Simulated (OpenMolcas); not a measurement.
# NS (Mononitrogen monosulfide), step by step

Wanted: a single-point energy (doublet NS, ROHF/ANO-RCC-MB), then the energy (doublet NS, CASSCF(11,8)/ANO-RCC-VQZP), then a single-point energy (doublet NS, CASPT2(11,8)/ANO-RCC-VQZP), then the energy (singlet NS+, CASPT2(10,8)/ANO-RCC-VQZP) of NS. 

Program for the calculation: OpenMolcas 26.06.

## Step 1: Starting point

NS: 2 atoms, total charge 0, spin state doublet. SMILES: `[N]=S`. Geometry: relaxed at PBE0-D4/def2-TZVP.

Bond lengths: N1–S2 1.486 Å.

## Step 2: The energy at ROHF/ANO-RCC-MB (DKH2) (run 1)

step1.input

```
* NS Hartree-Fock
>>> EXPORT MOLCAS_PRINT=2

&gateway
  coord
  2
  angstrom
  N        0.000000       0.000000      -0.011220
  S        0.000000       0.000000       1.474400
  basis
  ANO-RCC-MB
  group
  NoSym

&seward

&scf
  uhf
  spin
  2
  prorbitals
  0

&rasscf
  fileorb
  $Project.UnaOrb
  spin
  2
  nactel
  1 0 0
  inactive
  11
  ras2
  1
  outorbitals
  Canonical
  orblisting
  Nothing
```

The run is started by

```
$ export MOLCAS_MEM=1860
$ pymolcas step1.input > step1.log
```

Log:

```text
--- Start Module: gateway ---
[...]
--- Stop Module: gateway /rc=_RC_ALL_IS_WELL_ ---
[...]
      Basis functions           14
[...]
--- Start Module: scf ---
[...]
       Convergence after  43 Iterations
[...]
::    Total SCF energy                               -452.8904124547
[...]
      Total spin, S                                     0.6702715560
[...]
--- Stop Module: scf /rc=_RC_ALL_IS_WELL_ ---
--- Start Module: rasscf ---
[...]
      Number of active orbitals                  1
[...]
      Spin quantum number                      0.5
[...]
      Active orbitals                            1
[...]
      Number of CSFs                             1
[...]
      Number of root(s) required                 1
[...]
      Convergence after 13 iterations
[...]
      printout of CI-coefficients larger than  0.05 for root  1
      energy=    -452.880263
      conf/sym  1     Coeff  Weight
             1  u   1.00000 1.00000
      Natural orbitals and occupation numbers for root  1
      sym 1:   1.000000
      ************************************************************************************************************************
      *                                                    Final results                                                     *
[...]
::    RASSCF root number  1 Total energy:   -452.88026307
[...]
      Total electronic charge=   23.000000
      Total            charge=   -0.000000
[...]
      Dipole Moment (debye):
      Origin of the operator (angstrom)=    0.0000    0.0000    1.0219
                   X=  3.9505E-12               Y=  4.5625E-13               Z=  3.7127E-01           Total=  3.7127E-01
      Quadrupole Moment (debye*angstrom):
[...]
--- Stop Module: rasscf /rc=_RC_ALL_IS_WELL_ ---
[...]
```

It took 2.1 s on 1 thread of Intel Xeon 6975P-C (Granite Rapids), shared host; peak memory 0.37 GiB.

## Step 3: A single-point energy at CASSCF(11,8)/ANO-RCC-VQZP (DKH2, RICD fitting) (run 2)

step2.inp

```
>>> EXPORT MOLCAS_PRINT=2

&gateway
 coord
 2
 angstrom
 N        0.000000       0.000000      -0.011220
 S        0.000000       0.000000       1.474400
 basis = ANO-RCC-MB
 group = NoSym

&seward

&rasscf
 fileorb = $CurrDir/step1.RasOrb
 spin = 2
 nactel = 11 0 0
 inactive = 6
 ras2 = 8
 orblisting = Nothing
>>> COPY $Project.RunFile RUNFIL1
>>> COPY $Project.RasOrb INPORB

&gateway
 coord
 2
 angstrom
 N        0.000000       0.000000      -0.011220
 S        0.000000       0.000000       1.474400
 basis = ANO-RCC-VQZP
 group = NoSym
 ricd

&seward
>>> COPY $Project.RunFile RUNFIL2

&expbas

&rasscf
 fileorb = $Project.ExpOrb
 spin = 2
 nactel = 11 0 0
 inactive = 6
 ras2 = 8
 orblisting = Nothing
 orbappear = Compact
```

The run is started by

```
$ export MOLCAS_MEM=1860
$ pymolcas step2.inp > step2.log
```

Log:

```text
--- Start Module: gateway ---
[...]
--- Stop Module: gateway /rc=_RC_ALL_IS_WELL_ ---
[...]
      Basis functions           14
[...]
      Number of active orbitals                  8
[...]
      Spin quantum number                      0.5
[...]
      Active orbitals                            8
[...]
      Number of CSFs                          1008
[...]
      Number of root(s) required                 1
[...]
      Convergence after  5 iterations
[...]
      printout of CI-coefficients larger than  0.05 for root  1
      energy=    -452.984897
      conf/sym  11111111     Coeff  Weight
             1  22222u00   0.95456 0.91119
             4  2222udu0   0.06720 0.00452
             8  22220u20   0.16470 0.02713
            23  222ud2u0  -0.09673 0.00936
            25  222uu2d0  -0.09008 0.00811
            76  22u2duud  -0.06626 0.00439
[...]
      Natural orbitals and occupation numbers for root  1
      sym 1:   1.997884   1.986697   1.965161   1.970940   1.901631   1.028010   0.111634   0.038044
      ************************************************************************************************************************
      *                                                    Final results                                                     *
[...]
::    RASSCF root number  1 Total energy:   -452.98489657
[...]
      Basis functions          114
[...]
--- Start Module: expbas ---
[...]
--- Stop Module: expbas /rc=_RC_ALL_IS_WELL_ ---
--- Start Module: rasscf ---
[...]
      Convergence after 12 iterations
[...]
      Natural orbitals and occupation numbers for root  1
      sym 1:   1.997022   1.991799   1.969795   1.911987   1.970668   0.096776   1.028276   0.033676
      ************************************************************************************************************************
      *                                                    Final results                                                     *
[...]
::    RASSCF root number  1 Total energy:   -453.15673631
[...]
      Total electronic charge=   23.000000
      Total            charge=   -0.000000
[...]
      Dipole Moment (debye):
      Origin of the operator (angstrom)=    0.0000    0.0000    1.0219
                   X=  1.1218E-08               Y= -7.9487E-09               Z=  1.7031E+00           Total=  1.7031E+00
      Quadrupole Moment (debye*angstrom):
[...]
--- Stop Module: rasscf /rc=_RC_ALL_IS_WELL_ ---
[...]
```

It took 13 s on 1 thread of Intel Xeon 6975P-C (Granite Rapids), shared host; peak memory 0.37 GiB.

Run 3 isn't shown in full; the table further down has it.

## Step 4: The singlet cation: a single-point energy at CASPT2(10,8)/ANO-RCC-VQZP (DKH2, RICD fitting, ipea shift 0.25 Eh, pt2 variant SS) (run 4)

step4.input

```
* NS CASPT2
>>> EXPORT MOLCAS_PRINT=2

&gateway
  coord
  2
  angstrom
  N        0.000000       0.000000      -0.011220
  S        0.000000       0.000000       1.474400
  basis=ANO-RCC-VQZP
  group=NoSym
  ricd

&seward

&rasscf
  fileorb=$CurrDir/step2.RasOrb
  spin=1
  nactel=10 0 0
  inactive=6
  ras2=8
  orblisting=Nothing
  orbappear=Compact

&caspt2
  imaginary=0.2
```

The run is started by

```
$ export MOLCAS_MEM=1860
$ pymolcas step4.input > step4.log
```

Log:

```text
--- Start Module: gateway ---
[...]
--- Stop Module: gateway /rc=_RC_ALL_IS_WELL_ ---
[...]
      Basis functions          114
[...]
--- Start Module: rasscf ---
[...]
      Number of active orbitals                  8
[...]
      Spin quantum number                      0.0
[...]
      Active orbitals                            8
[...]
      Number of CSFs                          1176
[...]
      Number of root(s) required                 1
[...]
      Convergence after 11 iterations
[...]
      printout of CI-coefficients larger than  0.05 for root  1
      energy=    -452.892983
      conf/sym  11111111     Coeff  Weight
             1  22222000   0.94072 0.88495
             6  22220020  -0.15265 0.02330
            14  222udud0   0.13880 0.01926
            15  222uudd0  -0.08460 0.00716
            43  22u2d0ud   0.06932 0.00481
            45  22u2u0dd   0.06812 0.00464
[...]
      Natural orbitals and occupation numbers for root  1
      sym 1:   1.994882   1.985180   1.966269   1.904067   1.904067   0.104486   0.104486   0.036563
      ************************************************************************************************************************
      *                                                    Final results                                                     *
[...]
::    RASSCF root number  1 Total energy:   -452.89298255
[...]
      Total electronic charge=   22.000000
      Total            charge=    1.000000
[...]
      Dipole Moment (debye):
      Origin of the operator (angstrom)=    0.0000    0.0000    1.0219
                   X=  3.5812E-09               Y= -3.4334E-09               Z=  1.9290E+00           Total=  1.9290E+00
      Center of Charge (angstrom)
[...]
--- Stop Module: rasscf /rc=_RC_ALL_IS_WELL_ ---
[...]
--- Start Module: caspt2 ---
[...]
      E2 (Variational):          -0.2319124606
      Total energy:            -453.1248950080
[...]
      Reference weight:           0.93549
[...]
::    CASPT2 Root  1     Total energy:   -453.12489501
[...]
--- Stop Module: caspt2 /rc=_RC_ALL_IS_WELL_ ---
[...]
```

Wall time 13 s (1 thread of Intel Xeon 6975P-C (Granite Rapids), shared host); peak memory 0.21 GiB.

## Step 5: The series

| run | level | integral approximation | active rule | partner | energy (Eh) | dipole moment (D) of the reference | wall time |
| --- | --- | --- | --- | --- | --- | --- | --- |
| 1 | ROHF/ANO-RCC-MB (DKH2) | none | – | base | -452.880263 | 0.37 | 2.1 s |
| 2 | CASSCF(11,8)/ANO-RCC-VQZP (DKH2, RICD fitting) | RICD | full valence | base | -453.156736 | 1.70 | 13 s |
| 3 | CASPT2(11,8)/ANO-RCC-VQZP (DKH2, RICD fitting, ipea shift 0.25 Eh, pt2 variant SS) | RICD | full valence | base | -453.444653 | 1.70 | 11 s |
| 4 | CASPT2(10,8)/ANO-RCC-VQZP (DKH2, RICD fitting, ipea shift 0.25 Eh, pt2 variant SS) | RICD | full valence | cation | -453.124895 | – | 13 s |

## Step 6: Summary of results

| quantity | value |
| --- | --- |
| singlet cation: total energy | -453.12490 Eh |
| vertical ionisation energy (to the singlet cation) | 8.701 eV |

Removing an electron at fixed nuclei costs 8.70 eV (201 kcal/mol). In run 1 the basis is minimal, so the values are rough. All runs together took 38 s, the longest 13 s.
